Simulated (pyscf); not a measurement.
[HSi=SiH₂]• + H₂ → :HSi–SiH₃ [singlet] + H• (hydrogen abstraction; doublet surface; H–H broken, H–Si formed). Optimised with ωB97X-D3(BJ)/def2-SVP in PySCF. Rate constants from transition-state theory, ωB97M-D3(BJ)/def2-TZVP energies (ideal gas, 1 atm, RRHO with modes under 100 cm⁻¹ raised to 100, one conformer, R ln 2 for rigid chiral ones; no tunnelling), k in cm³ molecule⁻¹ s⁻¹.

```json
[
 {"T (K)": "298", "1000/T": "3.354", "log10 k": "-34.23"},
 {"T (K)": "600", "1000/T": "1.667", "log10 k": "-22.49"},
 {"T (K)": "900", "1000/T": "1.111", "log10 k": "?"},
 {"T (K)": "1200", "1000/T": "0.833", "log10 k": "-16.37"}
]
```

Problem. Fit an Arrhenius line to the three values, give the activation energy, and predict k at 900 K.

Solution. Least squares gives log10 k = -10.57 − 7.07 × 1000/T, so Ea = 7.07 × ln 10 × 1.987 = 32.4 kcal/mol, against an electronic barrier of 32.6. At 900 K the line gives -18.43; the computed value is -18.48 (ΔG‡ = 52.9 kcal/mol), close to the line. One saddle was located; it need not be the lowest between these sides. The angle at the transferred H is 166°.
